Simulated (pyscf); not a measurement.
**Ring opening: `[CH]1=[CH][CH2]1` → `[CH][CH]=[CH2]` [singlet]**

Gas phase, singlet surface, charge 0. Bonds broken: C1–C5. Bonds formed: none. PySCF, gas phase, ωB97X-D3(BJ)/def2-SVP geometries. Correlated levels are frozen-core, on RHF or UHF. ΔMP2 is the change of the MP2 total energy from the triple- to the quadruple-zeta basis.

Transition state (Å):

```xyz
7

C      0.0964     1.3088    -0.6901
C     -0.0677     0.0174    -0.2006
H      0.8729     1.3091    -1.4863
H      0.1357    -0.9553    -0.6718
C      0.0086     0.2378     1.1530
H     -0.3734     1.1702     1.5733
H      0.5137    -0.4690     1.8257
```

One imaginary mode, 273i cm⁻¹; descent along it reached the two sides named.

```json
[
 {"bond": "C1–C5", "change": "breaks", "reactant side (Å)": "1.504", "saddle": "2.134", "product side": "2.324"}
]
```

Electronic energies relative to the reactant's lowest minimum found (kJ/mol):

| level | barrier | reaction energy | reverse barrier |
|---|---|---|---|
| ωB97X-D3(BJ)/def2-TZVP | 174.8 | +173.3 | 1.5 |
| PBE/def2-TZVP | 171.4 | +178.9 | -7.4 |
| r²SCAN/def2-TZVP | 170.0 | +174.9 | -4.9 |
| B3LYP-D3(BJ)/def2-TZVP | 155.8 | +154.6 | 1.2 |
| PBE0-D3(BJ)/def2-TZVP | 179.0 | +182.7 | -3.7 |
| M06-2X/def2-TZVP | 189.2 | +189.4 | -0.2 |
| ωB97M-D3(BJ)/def2-TZVP | 165.9 | +165.5 | 0.4 |
| HF/def2-TZVP | 137.9 | +119.2 | 18.7 |
| MP2/def2-QZVPP | 193.1 | +195.8 | -2.7 |
| CCSD/def2-TZVPP | 167.6 | +162.1 | 5.5 |
| CCSD(T)/def2-TZVPP | 165.8 | +163.2 | 2.6 |
| CCSD(T)/def2-TZVPP + ΔMP2(QZVPP) | 166.7 | +164.4 | 2.2 |

With CCSD(T)/def2-TZVPP + ΔMP2(QZVPP) energies and thermal terms (ideal gas, 1 atm, RRHO with modes under 100 cm⁻¹ raised to 100, one conformer, R ln 2 for chiral ones without a mode under 150 cm⁻¹), in kJ/mol:

| T (K) | ΔH‡ | ΔG‡ | ΔH | ΔG |
|---|---|---|---|---|
| 298 | 158.5 | 154.8 | +158.7 | +152.1 |
| 600 | 157.5 | 151.4 | +160.2 | +144.7 |
| 900 | 155.9 | 148.8 | +161.0 | +136.7 |
| 1200 | 153.9 | 146.7 | +161.5 | +128.6 |

At PBE, r²SCAN, PBE0-D3(BJ), MP2 and, barely, M06-2X this geometry lies under the product side: in single points on another level's saddle the reverse barrier vanishes, and the forward threshold there is about the reaction energy. :HC–CH=CH₂ [singlet] is an excited spin state, 36.7 kJ/mol over the triplet at ωB97X-D3(BJ). cyclic C₃H₄ (SMILES C1=CC1) lies 93.4 kJ/mol over its isomer H₂C=C=CH₂ (electronic energy, ωB97M-D3(BJ)). :HC–CH=CH₂ [singlet] lies 259.0 kJ/mol over its isomer H₂C=C=CH₂ (electronic energy, ωB97M-D3(BJ)). One saddle was located; it need not be the lowest between these sides. The restricted singlet of the carbene :HC–CH=CH₂ is unstable towards spin polarisation, as is usual where a triplet lies low, so its energy and the reaction energies are less safe; the saddle's restricted solution is stable. The CCSD(T) − MP2 part came from the unnamed code, without density fitting, on the same reference.
